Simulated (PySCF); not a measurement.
**AlF+: UMP2/cc-pVQZ**

We compute a single-point energy of AlF+. Input form: a Python script.

The results are computed with PySCF 2.14.0.

4 further runs of the same task are left out: 4 set aside as unsound or not needed. Runs told in other sessions of the task aren't counted.

## Step 1: The molecule

The species is AlF+ (2 atoms), meant as a doublet with charge +1.

Bond lengths: Al1–F2 1.670 Å.

## Step 2: A single-point energy at UMP2/cc-pVQZ

File input.py:

```python
from pyscf import gto, mp

molecule = gto.M(
    atom='Al 0.000000 0.000000 0.000000; F 0.000000 0.000000 1.670000',
    max_memory=2480,
    charge=1,
    verbose=4,
    basis='cc-pvqz',
    spin=1,
)

mf = molecule.UHF()
mf.max_cycle = 100
mf.kernel()

pt = mp.MP2(mf).run()
etot = pt.e_tot
print('E(%s) = %.9f' % ('MP2', etot))
```

Command:

```sh
$ OMP_NUM_THREADS=1 python input.py
```

What it wrote:

```text
PySCF version 2.14.0

[INPUT] num. atoms = 2
[INPUT] num. electrons = 21
[INPUT] charge = 1
[INPUT] spin (= nelec alpha-beta = 2S) = 1
[INPUT] symmetry False subgroup None
[INPUT] Mole.unit = angstrom
[INPUT] Symbol           X                Y                Z      unit          X                Y                Z       unit  Magmom
[INPUT]  1 Al     0.000000000000   0.000000000000   0.000000000000 AA    0.000000000000   0.000000000000   0.000000000000 Bohr   0.0
[INPUT]  2 F      0.000000000000   0.000000000000   1.670000000000 AA    0.000000000000   0.000000000000   3.155842628024 Bohr   0.0

nuclear repulsion = 37.0740920225389
number of shells = 28
number of NR pGTOs = 155
number of NR cGTOs = 114
basis = cc-pvqz
ecp = {}

[... 69 lines left out ...]
converged SCF energy = -341.165807979917  <S^2> = 0.75171768  2S+1 = 2.0017169
[... 1 line left out ...]
******** <class 'pyscf.mp.ump2.UMP2'> ********
nocc = (np.int64(11), np.int64(10)), nmo = (114, 114)
E(UMP2) = -341.540710723614  E_corr = -0.374902743697306
E(SCS-UMP2) = -341.53336620686  E_corr = -0.367558226942879
E_corr(same-spin) = -0.0949904601852549
E_corr(oppo-spin) = -0.279912283512051
E(MP2) = -341.540710724
```

It took 5.1 s on 1 thread of Intel Xeon at 2.30GHz, shared host; peak memory 0.44 GiB.

## Step 3: What came out

At UMP2/cc-pVQZ:

```
                                                  quantity          value
                                              total energy  -341.54071 Eh
HOMO energy (Hartree–Fock orbitals) (highest over α and β)      -18.84 eV
 LUMO energy (Hartree–Fock orbitals) (lowest over α and β)       -8.22 eV
                                        correlation energy     -374.9 mEh
                         ⟨S²⟩ of the reference determinant          0.752
```
